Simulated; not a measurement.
Geometry optimisation, UKS B3LYP/def2-SVP.

input.yaml

```yaml
crystal:
  periodic: [false, false, false]
  atoms:
    - { symbol: C, position_ang: [-0.55998, 1.03554, -0.58844] }
    - { symbol: "N", position_ang: [0.24779, -0.14553, -0.35012] }
    - { symbol: C, position_ang: [0.952, -0.05104, 0.91502] }
    - { symbol: "N", position_ang: [-0.64916, -1.30225, -0.28062] }
    - { symbol: H, position_ang: [-1.054, 0.9367, -1.55478] }
    - { symbol: H, position_ang: [-1.32321, 1.18819, 0.18589] }
    - { symbol: H, position_ang: [0.09844, 1.90106, -0.61987] }
    - { symbol: H, position_ang: [1.19099, -0.01431, -0.76815] }
    - { symbol: H, position_ang: [1.53397, -0.95973, 1.06252] }
    - { symbol: H, position_ang: [0.27333, 0.07616, 1.76792] }
    - { symbol: H, position_ang: [-1.10743, -1.35578, -1.18867] }
    - { symbol: H, position_ang: [-0.04387, -2.11944, -0.21495] }
magnetization:
  spin_polarized: true
basis:
  gaussian: { orbitals: def2-SVP }
hamiltonian:
  xc: b3lyp
relax:
  f_tol: 0.02
  max_steps: 50
```

Run as:

```bash
$ dft run input.yaml --threads 2 --pin off --max-ram 3072MiB --backend cpu --events-out ev --progress --plain --runs-dir out
```

Question: Where does it end, and by what steps?

Answer: It did not converge within its limit. After 49 steps the energy has fallen by 3.866 eV; H12 moved furthest, 2.43 Å. Parted: N2–N4 (1.47 → 3.25 Å), N2–H8 (1.04 → 2.28 Å). Joined: N4–H8 (2.30 → 1.03 Å).

| step | energy less start (eV) | largest force component (eV/Å) | accepted |
| --- | --- | --- | --- |
| 0 | 0.0000 | 2.752 | yes |
| 2 | -0.6772 | 1.942 | yes |
| 4 | -0.7692 | 0.882 | yes |
| 6 | -0.8537 | 0.339 | yes |
| 8 | -0.9073 | 0.652 | yes |
| 10 | -0.9513 | 0.484 | yes |
| 12 | -0.9904 | 0.351 | yes |
| 14 | -1.0552 | 0.859 | yes |
| 16 | -1.0960 | 0.288 | yes |
| 18 | -1.1172 | 0.214 | yes |
| 20 | -1.1313 | 0.094 | yes |
| 22 | -1.1474 | 0.530 | yes |
| 24 | -1.1755 | 0.425 | yes |
| 26 | -1.1996 | 0.462 | yes |
| 28 | -1.3432 | 0.916 | yes |
| 30 | -1.9090 | 2.476 | yes |
| 32 | -3.0913 | 2.029 | yes |
| 34 | -3.6288 | 0.746 | yes |
| 36 | -3.6056 | 3.347 | no |
| 38 | -3.8265 | 0.258 | yes |
| 40 | -3.7738 | 1.079 | no |
| 42 | -3.8542 | 0.075 | yes |
| 44 | -3.8571 | 0.084 | yes |
| 46 | -3.8602 | 0.318 | yes |
| 48 | -3.8651 | 0.065 | yes |
| 49 | -3.8663 | 0.117 | yes |

```xyz
12
Properties=species:S:1:pos:R:3
C -0.530 1.123 0.008
N 0.661 0.316 0.144
C 1.348 0.393 1.205
N -0.527 -2.099 -1.671
H -1.372 0.465 -0.265
H -0.794 1.704 0.915
H -0.397 1.822 -0.835
H 0.107 -1.433 -1.213
H 2.249 -0.228 1.318
H 1.084 1.057 2.055
H -1.202 -2.382 -0.952
H -1.068 -1.548 -2.345
```

Time of the run: 4.4 min on 2 threads of Arm Neoverse N1 (shared host), peak memory 0.27 GiB.
